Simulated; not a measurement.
**quartet C2HO: levels of theory compared**

Wanted: a comparison of 6 runs (U-wB97M-V/STO-3G, UCAM-B3LYP/STO-3G, UHSE06/STO-3G, UPBE/STO-3G, UPBE0/STO-3G, UCCSDT/STO-3G) of quartet C2HO. 

The calculation is run with an electronic-structure code.

53 further runs of the same task are left out: 1 that didn't finish, 52 set aside as unsound or not needed.

## 1. The structure to begin with

C2HO: 4 atoms, total charge 0, spin state quartet. SMILES of the parent species: `C#C[O]`. The shape is that of a PBE0-D4/def2-TZVP optimisation. That shape belongs to the parent species and isn't relaxed for this state.

Bond lengths: C1–C2 1.288 Å, C2–O3 1.167 Å, C1–H4 1.072 Å. Angles: C1–C2–O3 170.9°, C2–C1–H4 137.7°.

## 2. The energy at U-wB97M-V/STO-3G (run 1)

run.yaml reads:

```yaml
crystal:
  periodic: [false, false, false]
  atoms:
    - {symbol: C, position_ang: [-0.562500, 0.217400, -0.417800]}
    - {symbol: C, position_ang: [0.342300, -0.396600, 0.262400]}
    - {symbol: O, position_ang: [1.068800, -1.106500, 0.836800]}
    - {symbol: H, position_ang: [-0.793100, 1.225500, -0.701600]}
basis:
  gaussian:
    orbitals: STO-3G
magnetization:
  spin_polarized: true
  initial_magnetization: 3
hamiltonian:
  xc: {name: wB97M-V}
accuracy: high
```

Run with:

```console
$ dft run run.yaml --threads 1 --pin off --max-ram 2610MiB --events-out events.jsonl --progress --plain --runs-dir runs
```

Standard output:

```text
Warning: RAYON_NUM_THREADS=1 ignored (pool sized by the plan → 1); use --threads N
Functional definition: wB97M-V
  name "wB97M-V"
  parameter omega = 0.3/bohr
  parameter cx = 0.15
  parameter cx01 = 1.007
  parameter cx10 = 0.259
  parameter css00 = 0.443
  parameter css04 = -1.437
  parameter css10 = -4.535
  parameter css20 = -3.390
  parameter css43 = 4.278
  parameter cos00 = 1.000
  parameter cos10 = 1.358
  parameter cos20 = 2.924
  parameter cos21 = -8.812
  parameter cos60 = -1.390
  parameter cos61 = 9.142
  parameter b = 6.0
  parameter c = 0.01
  gx(w, u) = 1 - cx + cx01*u + cx10*w
  gss(w, u) = css00 + css04*u^4 + css10*w + css20*w^2 + css43*w^4*u^3
  gos(w, u) = cos00 + cos10*w + (cos20 + cos21*u)*w^2 + (cos60 + cos61*u)*w^6
  exchange = spin_sum(e_x_unif_sr(omega)*gx(b97_w, b97_u_x)) + cx*exact_x_sr(omega) + exact_x_lr(omega)
  correlation = spin_sum(e_c_pw_mod_same_spin*gss(b97_w, b97_u_same))
      + integral(e_c_pw_mod_opposite_spin*gos(b97_w_opposite, b97_u_opposite)) + vv10(b, c)
271 factors; integrals over basis functions are off by at most 2.7e-8 eV
124 factors; integrals over basis functions are off by at most 6.8e-10 eV
mean field evaluation 1: about -4073.0526 eV, gradient 1.0e1 eV
mean field evaluation 2: about -4073.3965 eV, gradient 1.0e1 eV
mean field evaluation 4: about -4073.9838 eV, gradient 5.1e-1 eV
mean field evaluation 8: about -4073.9682 eV, gradient 2.4e-2 eV
mean field evaluation 16: about -4073.9682 eV, gradient 7.1e-5 eV
mean field evaluation 32: about -4073.8786 eV, gradient 7.6e-1 eV
mean field -4073.96823175 eV, -149.7155710819 hartree, gradient 1.2e-8 eV, S^2 3.763888; 2 other end points of the search recorded, 0 dependent functions left out
reference -4073.96823333 eV, -149.7155711401 hartree; 12, 9 occupied and 4, 7 virtual orbitals, 271 factors
Total energy: -4073.96823333 eV, -149.7155711401 hartree
```

Run time: 20 s. Hardware: 1 thread of Arm Neoverse V1, shared host; peak memory 0.39 GiB.

## 3. A single-point energy at UCAM-B3LYP/STO-3G (run 2)

input.yaml reads:

```yaml
crystal:
  periodic: [false, false, false]
  atoms:
    - {symbol: C, position_ang: [-0.562500, 0.217400, -0.417800]}
    - {symbol: C, position_ang: [0.342300, -0.396600, 0.262400]}
    - {symbol: O, position_ang: [1.068800, -1.106500, 0.836800]}
    - {symbol: H, position_ang: [-0.793100, 1.225500, -0.701600]}
basis:
  gaussian: {orbitals: STO-3G}
magnetization: {spin_polarized: true, initial_magnetization: 3}
hamiltonian: {xc: {name: CAM-B3LYP}}
accuracy: high
```

Run with:

```console
$ dft run input.yaml --threads 1 --pin off --max-ram 2610MiB --events-out events.jsonl --progress --plain --runs-dir runs
```

Standard output:

```text
Warning: RAYON_NUM_THREADS=1 ignored (pool sized by the plan → 1); use --threads N
Functional definition: CAM-B3LYP
  name "CAM-B3LYP"
  parameter alpha = 0.19
  parameter beta = 0.46
  parameter omega = 0.33/bohr
  parameter ac = 0.81
  exchange = (1 - alpha - beta)*b88_x + beta*b88_x_sr(omega) + alpha*exact_x + beta*exact_x_lr(omega)
  correlation = (1 - ac)*vwn5_c + ac*lyp_c
271 factors; integrals over basis functions are off by at most 2.7e-8 eV
136 factors; integrals over basis functions are off by at most 7.8e-10 eV
mean field evaluation 1: about -4071.2980 eV, gradient 7.8e0 eV
mean field evaluation 2: about -4071.5616 eV, gradient 8.0e0 eV
mean field evaluation 4: about -4071.9607 eV, gradient 4.3e-1 eV
mean field evaluation 8: about -4071.9483 eV, gradient 1.4e-2 eV
mean field evaluation 16: about -4071.9483 eV, gradient 5.3e-5 eV
mean field -4071.94831759 eV, -149.6413406057 hartree, gradient 6.0e-8 eV, S^2 3.768075; 2 other end points of the search recorded, 0 dependent functions left out
reference -4071.94832748 eV, -149.6413409693 hartree; 12, 9 occupied and 4, 7 virtual orbitals, 271 factors
Total energy: -4071.94832748 eV, -149.6413409693 hartree
```

Wall time 1.7 s (1 thread of Arm Neoverse V1, shared host); peak memory 0.11 GiB.

Run 3 isn't shown in full; the table further down has it.

## 4. A single-point energy at UPBE/STO-3G (run 4)

in.yaml reads:

```yaml
basis:
  gaussian: {orbitals: STO-3G}
crystal:
  periodic: [false, false, false]
  atoms:
    - {symbol: C, position_ang: [-0.562500, 0.217400, -0.417800]}
    - {symbol: C, position_ang: [0.342300, -0.396600, 0.262400]}
    - {symbol: O, position_ang: [1.068800, -1.106500, 0.836800]}
    - {symbol: H, position_ang: [-0.793100, 1.225500, -0.701600]}
accuracy: high
magnetization: {spin_polarized: true, initial_magnetization: 3}
hamiltonian: {xc: pbe}
```

Run with:

```console
$ dft run in.yaml --threads 1 --pin off --max-ram 2610MiB --events-out events.jsonl --progress --plain --runs-dir runs
```

Standard output:

```text
Warning: RAYON_NUM_THREADS=1 ignored (pool sized by the plan → 1); use --threads N
Functional definition: PBE
  name "PBE"
  parameter kappa = 0.804
  parameter beta = 0.06672455060314922
  exchange = pbe_x(kappa = kappa, mu = beta*pi^2/3)
  correlation = pbe_c(beta = beta)
271 factors; integrals over basis functions are off by at most 2.7e-8 eV
mean field evaluation 1: about -4069.2177 eV, gradient 6.5e0 eV
mean field evaluation 2: about -4068.1498 eV, gradient 1.5e1 eV
mean field evaluation 4: about -4069.6153 eV, gradient 5.6e-1 eV
mean field evaluation 8: about -4069.5754 eV, gradient 7.5e-3 eV
mean field evaluation 16: about -4069.5754 eV, gradient 9.6e-8 eV
mean field -4069.57541694 eV, -149.5541381153 hartree, gradient 9.8e-8 eV, S^2 3.755904; 1 other end points of the search recorded, 0 dependent functions left out
reference -4069.57541821 eV, -149.5541381619 hartree; 12, 9 occupied and 4, 7 virtual orbitals, 271 factors
Total energy: -4069.57541821 eV, -149.5541381619 hartree
```

Run time: 1.4 s. Hardware: 1 thread of Arm Neoverse V1, shared host; peak memory 0.11 GiB.

Run 5 isn't shown in full; the table further down has it.

## 5. The energy at UCCSDT/STO-3G (run 6)

Changes to run.yaml since step 2:

```diff
@@ -8,9 +8,7 @@
 basis:
-  gaussian:
-    orbitals: STO-3G
-magnetization:
-  spin_polarized: true
-  initial_magnetization: 3
-hamiltonian:
-  xc: {name: wB97M-V}
+  gaussian: {orbitals: STO-3G}
+total_charge: 0
+magnetization: {spin_polarized: true, initial_magnetization: 3}
+correlation: {method: ccsdt, frozen_orbitals: {C: 1, H: 0, O: 1}}
 accuracy: high
+scf: {omitted_lower_state_checks: [cluster_reference, increment]}
```

Run with:

```console
$ dft run run.yaml --threads 1 --pin off --max-ram 2610MiB --events-out events.jsonl --progress --plain --runs-dir runs
```

Standard output:

```text
Warning: RAYON_NUM_THREADS=1 ignored (pool sized by the plan → 1); use --threads N
[... 13 lines left out ...]
3 core orbitals not correlated: weight in the atoms' cores, before any rotation towards them, 1.000 or more for the frozen orbitals, at most 0.000 for the correlated occupied ones
[... 39 lines left out ...]
Total energy: -4057.51761829 eV, -149.1110221878 hartree
Checks for a lower state left out: cluster_reference, increment
```

It took 1.1 s on 1 thread of Arm Neoverse V1, shared host.

## 6. The series

| run | level | frozen core orbitals | energy (Eh) | ⟨S²⟩ | wall time |
| --- | --- | --- | --- | --- | --- |
| 1 | U-wB97M-V/STO-3G | – | -149.715571 | 3.764 | 20 s |
| 2 | UCAM-B3LYP/STO-3G | – | -149.641341 | 3.768 | 1.7 s |
| 3 | UHSE06/STO-3G | – | -149.569240 | 3.766 | 1.9 s |
| 4 | UPBE/STO-3G | – | -149.554138 | 3.756 | 1.4 s |
| 5 | UPBE0/STO-3G | – | -149.576604 | 3.767 | 1.4 s |
| 6 | UCCSDT/STO-3G | 3 | -149.111022 | 3.869 | 1.1 s |

## 7. Outcome

```
                                          quantity          value
                               run 6: total energy  -149.11102 Eh
run 6: correlation energy (3 core orbitals frozen)     -147.5 mEh
          run 6: ⟨S²⟩ of the reference determinant          3.869
                              run 6: T1 diagnostic          0.028
```

Totals of different functionals can't be ranked against each other. In runs 1, 2, 3, 4, 5, 6 the basis is minimal, so the values are rough. Spin contamination of the reference: run 6 ⟨S²⟩ = 3.87. All runs together took 27 s, the longest 20 s.
